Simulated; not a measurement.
# Mo₂Rh: from a trial structure to a relaxed crystal

These are results of DFT PBE, scalar-relativistic, plane waves, PAW, not measurements. Cutoff 420 eV, Γ-centred k mesh, Gaussian smearing, no spin polarisation in the final step.

Mo₂Rh was placed on the sites of a reported Hg2Rh cell (P4/mmm, No. 123), with Mo in place of Hg, at a guessed volume.

```xyz
3
Lattice="4.1062 0.0000 0.0000 0.0000 4.1062 0.0000 0.0000 0.0000 2.7050" Properties=species:S:1:pos:R:3 pbc="T T T"
Mo    0.0000    2.0531    1.3525
Mo    2.0531    0.0000    1.3525
Rh    0.0000    0.0000    0.0000
```

Steps on the 4×4×6 mesh (3 atoms). 5 of 6 steps are shown, and the free energy counts from the last. Trial steps that were taken back and renewals of the plane-wave basis can be among the rows.

```csv
step,ΔF (meV/atom),V (Å³/atom),P (GPa)
1,429.4,15.20,48.04
2,73.6,17.18,10.11
3,4.9,17.83,2.73
4,3.0,18.02,0.52
6,0.0,18.07,0.23
```

A final relaxation ran on a 10×10×18 mesh. The relaxed crystal, P4/mmm (No. 123):

```
Mo Rh
1.0
     4.50120    0.00000    0.00000
     0.00000    4.50120    0.00000
     0.00000    0.00000    2.68559
Mo Rh
2 1
Direct
  0.00000 0.50000 0.50000
  0.50000 0.00000 0.50000
  0.00000 0.00000 0.00000
```

| Item | Value |
| --- | --- |
| Volume per atom | 18.14 Å³ |
| Density | 9.00 g/cm³ |
| Energy over the elements | 0.88 eV/atom |
| Gap on the 10×10×18 mesh | 0 eV (a metal) |

Formation energies are uncorrected and refer to the elements' standard structures at the same level.

The final run used a 10×10×18 mesh on its 3-atom cell and 0.10 eV smearing. The k mesh leaves about 4 meV/atom of noise in metals.

A structure relaxed within its symmetry needn't be a true minimum.

Cost: 3 runs of about 2.8 core-minutes in all, on Arm Neoverse N1 (shared hosts).